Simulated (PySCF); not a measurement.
# C3H3NO (oxazole): levels of theory compared

We compute a comparison of 6 runs (HF/STO-3G, HF/3-21G, HF/def2-SVP, HF/cc-pVTZ, B3LYP/6-31G*, PBE0/def2-SVP) of C3H3NO (oxazole). The job is set up through a Python script.

The calculation is run with PySCF 2.14.0.

## Step 1: The system as given

C3H3NO: 8 atoms, total charge 0, spin state singlet. SMILES: `c1cocn1`. The coordinates come from a PBE0-D4/def2-TZVP relaxation.

Bond lengths: C1–C2 1.348 Å, C2–O3 1.358 Å, O3–C4 1.344 Å, C1–N5 1.382 Å, C4–N5 1.285 Å, C1–H6 1.078 Å, C2–H7 1.076 Å, C4–H8 1.079 Å. Some angles: C1–C2–O3 107.9°, C2–C1–N5 109.0°, C2–O3–C4 104.3°, O3–C4–N5 114.7°, C1–N5–C4 104.2°, C1–C2–H7 135.2°, O3–C2–H7 117.0°, C2–C1–H6 129.0°, N5–C1–H6 122.1°, O3–C4–H8 116.9°.

## Step 2: Energy and gradient at HF/STO-3G (run 1)

Input file input.py:

```python
from pyscf import gto

mol = gto.M(
    atom='''
C   -0.061900   0.929600   0.395600
C    1.003400   0.196300   0.014100
O    0.543600  -0.991000  -0.459600
C   -0.792200  -0.904500  -0.335200
N   -1.214100   0.202900   0.162800
H   -0.086300   1.920900   0.818200
H    2.069100   0.345200   0.007300
H   -1.369200  -1.756600  -0.659100
''',
    spin=0,
    max_memory=1860,
    verbose=3,
    basis='sto-3g',
)

hf = mol.RHF()
hf.conv_tol = 1e-10
hf.kernel()
if not hf.converged:
    hf = hf.newton().run(hf.mo_coeff, hf.mo_occ)

e_final = hf.e_tot
print('E = %.10f Eh' % e_final)
grad = hf.nuc_grad_method().kernel()
hf.analyze()
```

The run is started by

```
$ OMP_NUM_THREADS=1 python input.py
```

The program printed:

```text
converged SCF energy = -241.509446720122
[... 12 lines left out ...]
MO #3   energy= -11.1317931359205  occ= 2
[... 4 lines left out ...]
MO #8   energy= -0.983146614275376 occ= 2
[... 4 lines left out ...]
MO #13  energy= -0.569298735017264 occ= 2
[... 4 lines left out ...]
MO #18  energy= -0.302092421625505 occ= 2
[... 4 lines left out ...]
MO #23  energy= 0.63105591052073   occ= 0
[... 4 lines left out ...]
MO #28  energy= 1.06257445980724   occ= 0
[... 9 lines left out ...]
Dipole moment(X, Y, Z, Debye):  1.53740, -0.28786, -0.22341
```

It took 2.9 s on 1 thread of Intel Xeon at 2.50GHz (Skylake/Cascade Lake), shared host; peak memory 0.12 GiB.

## Step 3: Energy and forces at HF/3-21G (run 2)

Input file input.py:

```python
# c1cocn1
import pyscf.grad
from pyscf import gto

mol = gto.M(
    atom='''
C   -0.061900   0.929600   0.395600
C    1.003400   0.196300   0.014100
O    0.543600  -0.991000  -0.459600
C   -0.792200  -0.904500  -0.335200
N   -1.214100   0.202900   0.162800
H   -0.086300   1.920900   0.818200
H    2.069100   0.345200   0.007300
H   -1.369200  -1.756600  -0.659100
''',
    max_memory=1860,
    basis='3-21g',
    spin=0,
    verbose=3,
)

myscf = mol.RHF()
myscf.conv_tol = 1e-10
myscf.kernel()
if not myscf.converged:
    myscf = myscf.newton().run(myscf.mo_coeff, myscf.mo_occ)

e_final = myscf.e_tot
print('Final energy', e_final)
grad = myscf.Gradients().kernel()
dip = myscf.dip_moment()
pop, q = myscf.mulliken_pop()
```

The run is started by

```
$ OMP_NUM_THREADS=1 python input.py
```

The program printed:

```text
converged SCF energy = -243.247073547746
Final energy -243.24707354774606
[... 8 lines left out ...]
Dipole moment(X, Y, Z, Debye):  1.59776,  0.03404, -0.09078
[... 60 lines left out ...]
charge of    7H =      0.29077
```

Wall time 3.6 s (1 thread of Intel Xeon at 2.50GHz (Skylake/Cascade Lake), shared host); peak memory 0.12 GiB.

Runs 3 to 5 aren't shown in full; the table further down has their settings and results.

## Step 4: Energy and gradient at PBE0/def2-SVP (run 6)

Input file input.py:

```python
# c1cocn1
import pyscf.grad
from pyscf import gto, dft

mol = gto.Mole()
mol.atom = '''
C       -0.061900       0.929600       0.395600
C        1.003400       0.196300       0.014100
O        0.543600      -0.991000      -0.459600
C       -0.792200      -0.904500      -0.335200
N       -1.214100       0.202900       0.162800
H       -0.086300       1.920900       0.818200
H        2.069100       0.345200       0.007300
H       -1.369200      -1.756600      -0.659100
'''
mol.verbose = 4
mol.spin = 0
mol.basis = 'def2-svp'
mol.max_memory = 1860
mol.charge = 0
mol.build()

myscf = dft.RKS(mol, xc='pbe0')
myscf.conv_tol = 1e-10
myscf.grids.level = 5
myscf.kernel()
if not myscf.converged:
    myscf = myscf.newton().run(myscf.mo_coeff, myscf.mo_occ)

e_final = myscf.e_tot
print('Final energy', e_final)
grad = myscf.Gradients().kernel()
myscf.analyze()
```

The run is started by

```
$ OMP_NUM_THREADS=1 python input.py
```

The program printed:

```text
PySCF version 2.14.0

[... 104 lines left out ...]
MO #5   energy= -10.2639570190907  occ= 2
[... 15 lines left out ...]
MO #21  energy= 0.0991565655661861 occ= 0
[... 15 lines left out ...]
MO #37  energy= 0.624883527194375  occ= 0
[... 15 lines left out ...]
MO #53  energy= 1.38418847330303   occ= 0
[... 15 lines left out ...]
MO #69  energy= 2.24967931745319   occ= 0
[... 15 lines left out ...]
MO #85  energy= 3.62015573033535   occ= 0
[... 96 lines left out ...]
Dipole moment(X, Y, Z, Debye):  1.52101, -0.21189, -0.19006
```

Run time: 54 s. Hardware: 1 thread of Intel Xeon at 2.50GHz (Skylake/Cascade Lake), shared host; peak memory 0.86 GiB.

## Step 5: All runs side by side

```csv
run,level,integration grid,energy (Eh),dipole moment (D),HOMO energy (eV),LUMO energy (eV),wall time
1,HF/STO-3G,–,-241.509447,1.58,-8.22,7.31,2.9 s
2,HF/3-21G,–,-243.247074,1.60,-9.80,4.23,3.6 s
3,HF/def2-SVP,–,-244.444882,1.52,-9.61,4.02,13 s
4,HF/cc-pVTZ,–,-244.720432,1.49,-9.47,3.88,2.9 min
5,B3LYP/6-31G* (spherical functions),5,-246.064569,1.55,-6.86,0.10,50 s
6,PBE0/def2-SVP,5,-245.615124,1.55,-7.38,0.02,54 s
```

## Step 6: Results

```
                       quantity          value
            run 6: total energy  -245.61512 Eh
           run 6: dipole moment         1.55 D
             run 6: HOMO energy       -7.38 eV
             run 6: LUMO energy        0.02 eV
           run 6: HOMO–LUMO gap        7.40 eV
run 6: largest force on an atom     0.486 eV/Å
```

What this shows: The dipole moment (its size) runs from 1.49 D (HF/cc-pVTZ) to 1.60 D (HF/3-21G). The HOMO–LUMO gap runs from 6.95 eV (B3LYP/6-31G*) to 15.53 eV (HF/STO-3G). The two ends differ in method and basis. Totals of different functionals can't be ranked against each other. In run 1 the basis is minimal, so the values are rough. All runs together took 5 min, the longest 2.9 min.
